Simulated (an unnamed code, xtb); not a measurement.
## Two structures of BH6Si2−

Structure X: `[BH2-]1[SiH2][SiH2]1`, a singlet. Structure Y: a singlet given by its coordinates. Both are isolated ions in the gas phase, relaxed with PBE0-D3(BJ)/def2-SVPD.

X (Å):

```xyz
9

B     1.1284    1.0283   -0.0185
Si   -0.5878   -0.0374   -0.3179
Si   -0.0276    1.0185    1.6650
H     2.1535    0.3675    0.0439
H     1.1961    2.0964   -0.6067
H     0.2413    0.1598    2.8737
H    -1.7832    0.4752   -1.0787
H    -0.6622   -1.5425   -0.3229
H    -0.8811    2.1758    2.1155
```

Y (Å):

```xyz
9

B    -1.6646    0.2951    0.8453
Si   -0.8206   -1.0249   -1.0337
Si   -0.0172    0.9574   -0.1004
H    -2.6845    0.9228    0.6093
H     0.0464   -1.8558   -0.0717
H     1.2970    0.9647    0.6290
H    -1.5022   -0.0930    1.9898
H    -1.9885   -0.8596    0.2175
H    -0.0841    2.2173   -0.9196
```

Close contacts (Å): B1–Si2 2.45, B1–Si3 2.01, Si2–Si3 2.33, B1–H4 1.22, B1–H7 1.22, B1–H8 1.35, Si2–H5 1.54, Si2–H8 1.72, Si3–H6 1.50, Si3–H9 1.50.

Task: Which of the two would you expect CCSD(T)/def2-SVPD + ΔMP2/def2-TZVPPD electronic energies to favour?

Result: Not settled: CCSD(T)/def2-SVPD + ΔMP2/def2-TZVPPD gives E(Y) − E(X) = +1.10 kcal/mol, but this leans on the basis-set step: CCSD(T) alone gives +0.56 kcal/mol.

Level by level:

```
                               level               geometry  E(Y) − E(X) (kcal/mol)  departure from the last row (kcal/mol)  job, with rough time for the two
               PBE0-D3(BJ)/def2-SVPD  PBE0-D3(BJ)/def2-SVPD                     +1.03                                   −0.07                optimisation, 28 s
                        HF/def2-SVPD  PBE0-D3(BJ)/def2-SVPD                     +3.27                                   +2.17           part of the CCSD(T) run
                       MP2/def2-SVPD  PBE0-D3(BJ)/def2-SVPD                     +1.83                                   +0.74           part of the CCSD(T) run
                   CCSD(T)/def2-SVPD  PBE0-D3(BJ)/def2-SVPD                     +0.56                                   −0.53                      single point
CCSD(T)/def2-SVPD + ΔMP2/def2-TZVPPD  PBE0-D3(BJ)/def2-SVPD                     +1.10                                                        single point, 13 s
```

The largest departure from CCSD(T)/def2-SVPD + ΔMP2/def2-TZVPPD is that of HF/def2-SVPD, 2.17 kcal/mol. Levels run at GFN2-xTB geometries aren't shown. The last row adds to CCSD(T) the change of the MP2 difference between the two basis sets, here +0.53 kcal/mol.

With harmonic frequencies from PBE0-D3(BJ)/def2-SVPD (ideal gas, rigid rotor, one conformer each, 298.15 K, 1 atm): on the last row, ΔE + ΔZPE = +2.37, ΔH = +1.94, ΔG = +2.34 kcal/mol.

The correlated steps freeze 11 core orbitals. Mirror images aren't counted in ΔG. Programs: unnamed code; the last row on 2 threads of Intel(R) Xeon(R) 6975P-C (Granite Rapids) on a shared host.
